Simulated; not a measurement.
Two structures of C2H5ClF (charge -1), singlet, reached by relaxing down either side of one saddle point (PBE0-D4/def2-TZVPD). Energies are electronic, without zero-point energy. Program: an electronic-structure code. Basis: def2-TZVPPD and def2-QZVPPD. Cores are frozen in the correlated methods. Extrapolation: Hartree–Fock as exp(−7.88 √X), correlation as X^−2.97. First:

```tsv
atom	x (Å)	y (Å)	z (Å)
Cl1	-2.3254	-0.0701	-0.8528
C2	-0.7652	-0.3306	0.0973
C3	0.3976	0.4554	-0.3977
F4	2.2065	-0.4695	1.4627
H5	-0.5900	-1.4027	0.0375
H6	-1.0279	-0.0728	1.1211
H7	0.2071	1.5312	-0.3402
H8	0.6465	0.1944	-1.4305
H9	1.2510	0.1645	0.3026
```

Second:

```tsv
atom	x (Å)	y (Å)	z (Å)
Cl1	-2.6442	-0.4475	-1.4644
C2	0.0778	-0.4252	0.6637
C3	0.5412	0.5610	-0.3646
F4	1.0553	-0.5914	1.6692
H5	-0.1106	-1.4042	0.2215
H6	-0.8414	-0.0942	1.1487
H7	0.7222	1.5419	0.0843
H8	-0.2599	0.6395	-1.1073
H9	1.4596	0.2200	-0.8511
```

**Question.** Which bonds change from the first to the second?

**Answer.** [C₂H₅Cl ([CH3][CH2][Cl]) + F]⁻ → [C₂H₅F ([CH3][CH2][F]) + Cl]⁻; bonds formed: C2–F4; bonds broken: Cl1–C2.

**Question.** Give the saddle point's structure and its height above each. (Judge from chemistry; the value comes from the calculation.)

**Answer.** By the calculation: 5.65 kcal/mol above the first and 32.93 kcal/mol above the second (CCSD(T) at an estimated basis limit (MP2 extrapolated from triple and quadruple zeta, plus CCSD(T) − MP2 in triple zeta)).
```csv
atom,x (Å),y (Å),z (Å)
Cl1,-2.2703,-0.1723,-0.6997
C2,-0.3649,-0.3762,0.3149
C3,0.4661,0.5586,-0.4982
F4,1.2133,-0.8748,1.5604
H5,-0.3123,-1.4336,0.1389
H6,-0.7620,-0.0586,1.2601
H7,0.0628,1.5725,-0.4608
H8,0.4968,0.2450,-1.5436
H9,1.4705,0.5393,-0.0720
```

The T1 diagnostic stays at or below 0.018.

Labels in which every atom is bracketed show which atoms are joined, not bond orders.

For scale, one of the runs: CCSD(T)/def2-TZVPPD, 250 basis functions, launched by `dft run in.yaml --threads 4 --pin off --events-out ev --progress --plain --max-ram 9574MiB`. Time: 2.5 min of wall clock on 4 CPU threads of an Arm Neoverse V1; the host was shared. Peak host memory: 5.4 GiB.
